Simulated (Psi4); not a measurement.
**C2H6B− (SMILES [BH3-]C=C) at TPSSh/cc-pVDZ**

Aim: the vertical ionisation energy of C2H6B− at TPSSh/cc-pVDZ, from 2 runs. 

The calculation is run with Psi4 1.11.

2 further runs of the same task are left out: 2 set aside as unsound or not needed.

### Step 1. Starting point

The species is C2H6B− (9 atoms), meant as a singlet with charge -1. SMILES: `[BH3-]C=C`. The coordinates come from a GFN2-xTB relaxation.

Bond lengths: B1–C2 1.621 Å, C2–C3 1.325 Å, B1–H4 1.227 Å, B1–H5 1.230 Å, B1–H6 1.227 Å, C2–H7 1.098 Å, C3–H8 1.083 Å, C3–H9 1.094 Å. Some angles: B1–C2–C3 127.4°, B1–C2–H7 117.5°, C3–C2–H7 115.1°, C2–B1–H4 109.9°, C2–B1–H5 110.3°, C2–B1–H6 110.0°, C2–C3–H8 121.3°, C2–C3–H9 124.5°, H4–B1–H5 108.9°, H4–B1–H6 108.8°.

### Step 2. Energy and forces at TPSSh/cc-pVDZ

Input file run.py:

```python
import numpy as np
from ase.calculators.psi4 import Psi4
from ase import Atoms

mol = Atoms(['B', 'C', 'C', 'H', 'H', 'H', 'H', 'H', 'H'], positions=[
    [-0.629450, 0.770260, -0.695580],
    [0.561290, -0.121590, -0.051130],
    [0.475920, -0.957440, 0.973350],
    [-1.515350, 0.037540, -1.123250],
    [-0.196360, 1.453510, -1.621580],
    [-1.107230, 1.511780, 0.156690],
    [1.558120, -0.038670, -0.502980],
    [-0.460650, -1.116340, 1.494340],
    [1.313720, -1.539040, 1.370140],
])
calc = Psi4(atoms=mol, method='tpssh', basis='cc-pVDZ', memory='1600MB', num_threads=1, charge=-1, multiplicity=1, label='calc')
calc.psi4.set_options({'puream': True, 'e_convergence': 1e-09, 'd_convergence': 1e-08, 'scf_type': 'pk', 'dft_radial_points': 99, 'dft_spherical_points': 590})
mol.calc = calc

forces = mol.get_forces()
print(f'energy: {mol.get_potential_energy():.6f} eV')
print('forces / eV A^-1')
print(np.round(forces, 5))
```

The run is started by

```sh
$ python run.py
```

calc.dat:

```text
[...]
  Running in c1 symmetry.
[...]
  Nuclear repulsion =   62.573911424317970
[...]
  Multiplicity = 1
[...]
  Nalpha       = 12
  Nbeta        = 12
[...]
    Number of basis functions: 72
[...]
   @RKS iter   1:  -104.24152909906641   -3.20590e-01   1.09562e-02 ADIIS/DIIS
[...]
   @RKS iter  11:  -104.67524417082406   -6.40910e-12   3.33215e-09 DIIS
[...]
    Orbital Energies [Eh]
    ---------------------
    Doubly Occupied:
       1A     -9.912999     2A     -9.899306     3A     -6.403485
       4A     -0.528650     5A     -0.351642     6A     -0.255566
       7A     -0.217765     8A     -0.161971     9A     -0.086599
      10A     -0.059612    11A     -0.045858    12A     -0.020623
[...]
  @RKS Final Energy:  -104.67524417082406
   => Energetics <=
    Nuclear Repulsion Energy =             62.5739114243179699
    One-Electron Energy =                -267.8017078538638316
    Two-Electron Energy =                 116.2808821022161965
    DFT Exchange-Correlation Energy =     -15.7283298434943948
    Empirical Dispersion Energy =           0.0000000000000000
    VV10 Nonlocal Energy =                  0.0000000000000000
    Total Energy =                       -104.6752441708240582
[...]
 Multipole Moments:
 ------------------------------------------------------------------------------------
     Multipole            Electronic (a.u.)      Nuclear  (a.u.)        Total (a.u.)
 ------------------------------------------------------------------------------------
 L = 1.  Multiply by 2.5417464519 to convert [e a0] to [Debye]
 Dipole X            :          1.4780649           -0.3628823            1.1151826
 Dipole Y            :         -1.1431715            0.0278860           -1.1152855
 Dipole Z            :          0.8462024            0.0890295            0.9352319
 Magnitude           :                                                    1.8336174
[...]
  -Total Gradient:
     Atom            X                  Y                   Z
    ------   -----------------  -----------------  -----------------
       1       -0.005056264646     0.000828065381     0.000472427074
       2        0.004830200095    -0.015138573307     0.016501452907
       3       -0.006174800948     0.014751552683    -0.015645846119
       4        0.006888363479     0.004720101857     0.003108245077
       5       -0.002013435774    -0.004663848759     0.006001533017
       6        0.004144211397    -0.005290890722    -0.005763648002
       7       -0.007792429617     0.000666769336     0.002028721280
       8        0.011024984201     0.001159745743    -0.005324650821
       9       -0.005850761335     0.002966293534    -0.001377719468
[...]
```

The script printed:

```text
energy: -2848.358476 eV
forces / eV A^-1
[[ 0.26    -0.04258 -0.02429]
 [-0.24838  0.77846 -0.84854]
 [ 0.31752 -0.75856  0.80454]
 [-0.35421 -0.24272 -0.15983]
 [ 0.10354  0.23982 -0.30861]
 [-0.2131   0.27207  0.29638]
 [ 0.4007  -0.03429 -0.10432]
 [-0.56693 -0.05964  0.2738 ]
 [ 0.30086 -0.15253  0.07085]]
```

Wall time 72 s (1 thread of Intel Xeon Platinum 8259CL at 2.50GHz (Skylake/Cascade Lake), shared host); peak memory 1.2 GiB.

### Step 3. Doublet neutral C2H6B at the same level

Input file c2h6b.in:

```
memory 1.6 GB

molecule {
  0 2
  B
  C 1 R2
  C 2 R3 1 A3
  H 1 R4 2 A4 3 D4
  H 1 R5 4 A5 2 D5
  H 1 R6 4 A6 5 D6
  H 2 R7 3 A7 1 D7
  H 3 R8 2 A8 7 D8
  H 3 R9 8 A9 2 D9

  R2 = 1.621288
  R3 = 1.32495
  A3 = 127.37671
  R4 = 1.226621
  A4 = 109.90299
  D4 = -61.15809
  R5 = 1.229583
  A5 = 108.88958
  D5 = 120.87627
  R6 = 1.226576
  A6 = 108.78747
  D6 = 118.60259
  R7 = 1.097595
  A7 = 115.11844
  D7 = -179.8455
  R8 = 1.08344
  A8 = 121.33473
  D8 = 179.99551
  R9 = 1.094354
  A9 = 114.17279
  D9 = 179.92921
  symmetry c1
}

set basis cc-pVDZ
set reference uks
set puream true
set e_convergence 1e-09
set d_convergence 1e-08
set scf_type pk
set dft_radial_points 99
set dft_spherical_points 590
set maxiter 200

e_tot, wfn = gradient('tpssh', return_wfn=True)
oeprop(wfn, 'LOWDIN_CHARGES', 'MULLIKEN_CHARGES', 'MAYER_INDICES', title='TPSSH')
print_variables()
```

The run is started by

```sh
$ psi4 c2h6b.in c2h6b.out -n 1
```

c2h6b.out:

```text
[...]
  Running in c1 symmetry.
[...]
  Nuclear repulsion =   62.573907730658220
[...]
  Multiplicity = 2
[...]
  Nalpha       = 12
  Nbeta        = 11
[...]
    Number of basis functions: 72
[...]
   @UKS iter   1:  -104.32452855248626   -4.03590e-01   8.04973e-03 DIIS/ADIIS
[...]
   @UKS iter  17:  -104.55645752761093   -5.11591e-13   1.84698e-09 DIIS
[...]
   @S^2 Observed:                7.611772869E-01
[...]
    Orbital Energies [Eh]
    ---------------------
    Alpha Occupied:
       1A    -10.184700     2A    -10.155352     3A     -6.647800
       4A     -0.794644     5A     -0.593858     6A     -0.505212
       7A     -0.463315     8A     -0.406221     9A     -0.353491
      10A     -0.300342    11A     -0.294621    12A     -0.275136
    Alpha Virtual:
      13A     -0.046484    14A      0.059431    15A      0.089544
      16A      0.115211    17A      0.143393    18A      0.167130
      19A      0.173664    20A      0.194535    21A      0.253783
      22A      0.280033    23A      0.348716    24A      0.386097
      25A      0.411728    26A      0.450259    27A      0.461594
[...]
  @UKS Final Energy:  -104.55645752761093
   => Energetics <=
    Nuclear Repulsion Energy =             62.5739077306582203
    One-Electron Energy =                -262.0996841937412114
    Two-Electron Energy =                 110.4334975594499184
    DFT Exchange-Correlation Energy =     -15.4641786239778547
    Empirical Dispersion Energy =           0.0000000000000000
    VV10 Nonlocal Energy =                  0.0000000000000000
    Total Energy =                       -104.5564575276109309
[...]
 Multipole Moments:
 ------------------------------------------------------------------------------------
     Multipole            Electronic (a.u.)      Nuclear  (a.u.)        Total (a.u.)
 ------------------------------------------------------------------------------------
 L = 1.  Multiply by 2.5417464519 to convert [e a0] to [Debye]
 Dipole X            :          0.0111368            0.0030159            0.0141527
 Dipole Y            :         -0.2339320           -0.2821912           -0.5161232
 Dipole Z            :          1.4752849           -0.2464661            1.2288188
 Magnitude           :                                                    1.3328837
[...]
  -Total Gradient:
     Atom            X                  Y                   Z
    ------   -----------------  -----------------  -----------------
       1        0.003042335775    -0.042275223659    -0.038891716613
       2       -0.000397149995    -0.057403279664     0.067171626420
       3        0.000191386737     0.054135919145    -0.040933747748
       4       -0.002871508247     0.018315091938     0.006679314102
       5       -0.000959482441     0.004330816751    -0.001578230770
       6        0.001100195183     0.019000854013     0.006161312502
       7       -0.000047930828    -0.002641154086    -0.001268199517
       8       -0.000030187860     0.009086988161     0.005007104386
       9       -0.000027476506    -0.002550193081    -0.002346680430
[...]
  Mulliken Charges: (a.u.)
   Center  Symbol    Alpha    Beta     Spin     Total
       1     B     2.64499  2.56367  0.08132 -0.20866
       2     C     3.02645  2.96270  0.06375  0.01085
       3     C     3.22937  2.71994  0.50942  0.05069
       4     H     0.58820  0.38176  0.20645  0.03004
       5     H     0.52467  0.53353 -0.00885 -0.05820
       6     H     0.58518  0.39005  0.19513  0.02477
       7     H     0.48178  0.48787 -0.00608  0.03035
       8     H     0.45874  0.47914 -0.02040  0.06212
       9     H     0.46061  0.48135 -0.02074  0.05804
   Total alpha = 12.00000, Total beta = 11.00000, Total charge =  0.00000
[...]
```

It took 2.6 min on 1 thread of Intel Xeon Platinum 8259CL at 2.50GHz (Skylake/Cascade Lake), shared host; peak memory 1.2 GiB.

### Step 4. Results

Level: TPSSh/cc-pVDZ.

| quantity | value |
| --- | --- |
| singlet C2H6B−: total energy | -104.67524 Eh |
| singlet C2H6B−: HOMO energy | -0.56 eV |
| singlet C2H6B−: LUMO energy | 5.62 eV |
| singlet C2H6B−: HOMO–LUMO gap (to an unbound level, set by the basis) | 6.18 eV |
| singlet C2H6B−: largest force on an atom | 1.178 eV/Å |
| doublet neutral C2H6B: total energy | -104.55646 Eh |
| doublet neutral C2H6B: dipole moment | 3.39 D |
| doublet neutral C2H6B: HOMO energy (highest over α and β) | -7.29 eV |
| doublet neutral C2H6B: LUMO energy (lowest over α and β) | -5.90 eV |
| doublet neutral C2H6B: ⟨S²⟩ | 0.761 |
| doublet neutral C2H6B: largest force on an atom | 4.544 eV/Å |
| vertical detachment energy (to the doublet neutral) | 3.232 eV |

**Reading.** Removing an electron at fixed nuclei costs 3.23 eV (75 kcal/mol). The largest force (singlet C2H6B−) is 1.18 eV/Å: the shape isn't a stationary point for this species at this level. −ε(HOMO) before ionisation, 0.56 eV, is 2.67 eV below this ionisation energy.
